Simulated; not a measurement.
Reactions of `C=C1C=NC1C`.

Calculated with an electronic-structure code (gas phase, PBE0-D4/def2-TZVP geometries, no zero-point term in ΔE). CCSD(T)/CBS adds triple-zeta CCSD(T) − MP2 to the extrapolated MP2 energy (def2 sets, frozen cores). This one scheme is used for every species, atoms too. For atomizations the MP2-based limit and the directly extrapolated one differ by several kJ/mol either way, and by 10 to 25 for some Ge, Se and Sn compounds, so smaller differences from it don't rank the levels. DFT in def2-TZVPP. No spin–orbit coupling; open shells (•) take unrestricted orbitals. Spin–orbit coupling would lower the free atoms: a little for C. One conformer a species, not always the lowest.

```tsv
reaction	CCSD(T)/CBS(def2) (kJ/mol)
`C=C1C=NC1C` → `C#CC(N)C=C`	55
`C=C1C=NC1C` → `C=CC=CC=N`	-60
`C=C1C=NC1C` → 5 C• + 7 H• + N•	5532
`C=C1C=NC1C` → `Cc1ccc[nH]1`	?
`C=C1C=NC1C` → `Cc1cc[nH]c1`	-179
`C=C1C=NC1C` → `Cn1cccc1`	?
```

Problem. Fill in the missing values. (Best estimate.)

Solution. The program gave: `C=C1C=NC1C` → `Cc1ccc[nH]1`: -184.7 kJ/mol; `C=C1C=NC1C` → `Cn1cccc1`: -154.6 kJ/mol.

Largest T1 diagnostic: 0.012, for `C=CC=CC=N`.

Wall-clock times of runs on species here (13 atoms): PBE0-D4/def2-TZVPP single point (6 runs), 2.2 to 4.7 s each; CCSD(T)/def2-TZVPP single point (6 runs), 2.8 to 5.8 min each. They ran on 4 threads of various Arm Neoverse and Intel Xeon processors. The hosts were shared, and the program was a development build.
